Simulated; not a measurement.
# Nudged elastic band run: BClFH3

Input:

```yaml
crystal:
  periodic: [false, false, false]
  atoms:
    - { symbol: B, position_ang: [-0.248648, 0.346117, -0.858054] }
    - { symbol: F, position_ang: [0.82047, 1.093177, -0.527503] }
    - { symbol: H, position_ang: [-0.049307, -0.650825, -1.518841] }
    - { symbol: H, position_ang: [-1.343054, 0.779487, -0.56696] }
    - { symbol: H, position_ang: [0.925106, -0.412468, 1.877404] }
    - { symbol: Cl, position_ang: [-0.104666, -1.15549, 1.594055] }
magnetization:
  spin_polarized: true
basis:
  gaussian: { orbitals: def2-SVPD }
hamiltonian:
  xc: pbe
  dispersion: d4
neb:
  order_check: false
  images: 9
  f_tol: 0.03
  max_iterations: 60
  final_atoms:
    - { symbol: B, position_ang: [-0.55407796, -0.20436403, -0.44603286] }
    - { symbol: F, position_ang: [1.2056082, 0.92605854, 0.24713996] }
    - { symbol: H, position_ang: [0.01564121, -0.66245787, -1.40370666] }
    - { symbol: H, position_ang: [-1.2731024, 0.7623242, -0.45544818] }
    - { symbol: H, position_ang: [1.22615671, 0.41681134, 1.04052767] }
    - { symbol: Cl, position_ang: [-0.62032476, -1.23837418, 1.01762107] }
  initial_path:
    images:
      - { positions_ang: [[-0.248648, 0.346117, -0.858054], [0.82047, 1.093177, -0.527503], [-0.049307, -0.650825, -1.518841], [-1.343054, 0.779487, -0.56696], [0.925106, -0.412468, 1.877404], [-0.104666, -1.15549, 1.594055]] }
      - { positions_ang: [[-0.26734915, 0.28345276, -0.78916879], [0.85630941, 1.04586613, -0.40821429], [-0.04076313, -0.64741811, -1.4954946], [-1.32554243, 0.7730778, -0.55007012], [0.91782135, -0.30379001, 1.70503824], [-0.14057505, -1.15119056, 1.53801056]] }
      - { positions_ang: [[-0.28605029, 0.22078852, -0.72028358], [0.89214883, 0.99855525, -0.28892557], [-0.03221927, -0.64401122, -1.47214819], [-1.30803086, 0.7666686, -0.53318024], [0.9105367, -0.19511203, 1.53267247], [-0.17648411, -1.14689112, 1.48196612]] }
      - { positions_ang: [[-0.30475144, 0.15812428, -0.65139837], [0.92798824, 0.95124438, -0.16963686], [-0.0236754, -0.64060433, -1.44880179], [-1.29051929, 0.7602594, -0.51629037], [0.90325206, -0.08643404, 1.36030671], [-0.21239316, -1.14259169, 1.42592167]] }
      - { positions_ang: [[-0.32345259, 0.09546004, -0.58251316], [0.96382766, 0.9039335, -0.05034814], [-0.01513154, -0.63719744, -1.42545539], [-1.27300773, 0.75385021, -0.49940049], [0.89596741, 0.02224395, 1.18794095], [-0.24830222, -1.13829225, 1.36987723]] }
      - { positions_ang: [[-0.34215373, 0.0327958, -0.51362795], [0.99966707, 0.85662263, 0.06894057], [-0.00658767, -0.63379055, -1.40210899], [-1.25549616, 0.74744101, -0.48251061], [0.88868276, 0.13092193, 1.01557518], [-0.28421127, -1.13399281, 1.31383279]] }
      - { positions_ang: [[-0.38453858, -0.01463617, -0.50010893], [1.0408553, 0.87050981, 0.10458045], [-0.00214189, -0.63952402, -1.40242852], [-1.25901741, 0.75041765, -0.47709812], [0.95617755, 0.18809981, 1.02056568], [-0.35143397, -1.15486908, 1.25459045]] }
      - { positions_ang: [[-0.42692342, -0.06206813, -0.48658991], [1.08204352, 0.88439699, 0.14022033], [0.00230388, -0.64525748, -1.40274806], [-1.26253866, 0.75339428, -0.47168564], [1.02367234, 0.2452777, 1.02555618], [-0.41865667, -1.17574536, 1.1953481]] }
      - { positions_ang: [[-0.46930827, -0.1095001, -0.4730709], [1.12323175, 0.89828418, 0.17586021], [0.00674966, -0.65099094, -1.40306759], [-1.26605991, 0.75637092, -0.46627315], [1.09116713, 0.30245558, 1.03054667], [-0.48587936, -1.19662163, 1.13610576]] }
      - { positions_ang: [[-0.51169312, -0.15693206, -0.45955188], [1.16441998, 0.91217136, 0.21150009], [0.01119543, -0.65672441, -1.40338713], [-1.26958116, 0.75934756, -0.46086066], [1.15866192, 0.35963346, 1.03553717], [-0.55310206, -1.21749791, 1.07686341]] }
      - { positions_ang: [[-0.55407796, -0.20436403, -0.44603286], [1.2056082, 0.92605854, 0.24713996], [0.01564121, -0.66245787, -1.40370666], [-1.2731024, 0.7623242, -0.45544818], [1.22615671, 0.41681134, 1.04052767], [-0.62032476, -1.23837418, 1.01762107]] }
```

Launched with:

```bash
$ dft run input.yaml --threads 2 --pin off --max-ram 3072MiB --backend cpu --events-out ev --progress --plain --runs-dir out
```

Output, in part (warnings, iteration lines, the closing report on the highest movable image, with atoms numbered from 0):

```
NEB end point (image 0): max|allowed force component| = 7.136e-3 eV/Å (the criterion of neb.relax_end_points is 1.000e-2)
NEB end point (image 10): max|allowed force component| = 2.332e-2 eV/Å (the criterion of neb.relax_end_points is 1.000e-2)
NEB iter   1: max|band force component| = 2.821e0 eV/Å  barrier→ = 1.1848 eV  barrier← = 0.8308 eV  Δτ_max = 0.1682 Å  (294 SCF iters)
NEB iter   2: max|band force component| = 2.196e0 eV/Å  barrier→ = 0.8222 eV  barrier← = 0.4682 eV  Δτ_max = 0.2000 Å  (286 SCF iters)
NEB iter   3: max|band force component| = 7.071e0 eV/Å  barrier→ = 1.1977 eV  barrier← = 0.8437 eV  Δτ_max = 0.0994 Å  (291 SCF iters)
NEB iter   4: max|band force component| = 2.997e0 eV/Å  barrier→ = 0.7922 eV  barrier← = 0.4383 eV  Δτ_max = 0.1037 Å  (264 SCF iters)
NEB iter   5: max|band force component| = 1.201e0 eV/Å  barrier→ = 0.6660 eV  barrier← = 0.3121 eV  Δτ_max = 0.0718 Å  (261 SCF iters)
NEB iter   6: max|band force component| = 3.805e-1 eV/Å  barrier→ = 0.6379 eV  barrier← = 0.2839 eV  CI = image 6  Δτ_max = 0.0425 Å  (265 SCF iters)
NEB iter   7: max|band force component| = 8.180e-2 eV/Å  barrier→ = 0.6316 eV  barrier← = 0.2776 eV  CI = image 6  Δτ_max = 0.0220 Å  (264 SCF iters)
NEB iter   8: max|band force component| = 4.835e-2 eV/Å  barrier→ = 0.6306 eV  barrier← = 0.2766 eV  CI = image 6  Δτ_max = 0.0165 Å  (254 SCF iters)
NEB iter   9: max|band force component| = 3.882e-2 eV/Å  barrier→ = 0.6304 eV  barrier← = 0.2765 eV  CI = image 6  Δτ_max = 0.0033 Å  (232 SCF iters)
NEB iter  10: max|band force component| = 2.385e-2 eV/Å  barrier→ = 0.6304 eV  barrier← = 0.2765 eV  CI = image 6  Δτ_max = 0.0000 Å  (453 SCF iters)
Total energy: -15949.79381016 eV, -586.1441113647 hartree
Atom 0 at    -0.288156     0.051787    -0.467485 Å, force     0.002433     0.003337    -0.003514 eV/Å
Atom 1 at     0.961798     0.829465     0.057158 Å, force    -0.006530    -0.005402    -0.000669 eV/Å
Atom 2 at     0.018924    -0.664799    -1.387030 Å, force    -0.000607     0.000549     0.001416 eV/Å
Atom 3 at    -1.264724     0.758064    -0.439093 Å, force     0.001384    -0.000426     0.000526 eV/Å
Atom 4 at     0.805868     0.066626     0.990030 Å, force     0.002987     0.001998     0.002779 eV/Å
Atom 5 at    -0.233808    -1.041144     1.246521 Å, force     0.000333    -0.000055    -0.000539 eV/Å
Dipole moment:     0.061977    -0.018413     0.111418 e Å
```

The run converged. A vibrational analysis at the climbing image gives one clearly imaginary mode, 713i cm⁻¹: a first-order saddle point. The orbitals stay closed-shell, which can raise the energy where a bond breaks towards radicals; this wasn't checked here.

Final band (atoms are numbered from 1 in the order of the input):

| image | path coordinate (Å) | energy (kJ/mol) | B1–F2 (Å) | H5–Cl6 (Å) | B1–Cl6 (Å) |
| --- | --- | --- | --- | --- | --- |
| 0 | 0.00 | 0.0 | 1.35 | 1.30 | 2.88 |
| 1 | 0.24 | 0.6 | 1.35 | 1.30 | 2.82 |
| 2 | 0.48 | 3.0 | 1.35 | 1.30 | 2.72 |
| 3 | 0.72 | 9.3 | 1.37 | 1.31 | 2.56 |
| 4 | 0.96 | 23.5 | 1.39 | 1.33 | 2.37 |
| 5 | 1.21 | 46.4 | 1.46 | 1.39 | 2.18 |
| 6 | 1.45 | 60.8 | 1.56 | 1.54 | 2.03 |
| 7 | 1.67 | 50.9 | 1.69 | 1.76 | 1.93 |
| 8 | 1.90 | 40.0 | 1.84 | 2.01 | 1.86 |
| 9 | 2.13 | 35.3 | 2.02 | 2.25 | 1.82 |
| 10 | 2.36 | 34.2 | 2.20 | 2.48 | 1.79 |

Time of the run: 2.1 min on 2 threads of Arm Neoverse V2, with other jobs on the host, peak memory 0.17 GiB.
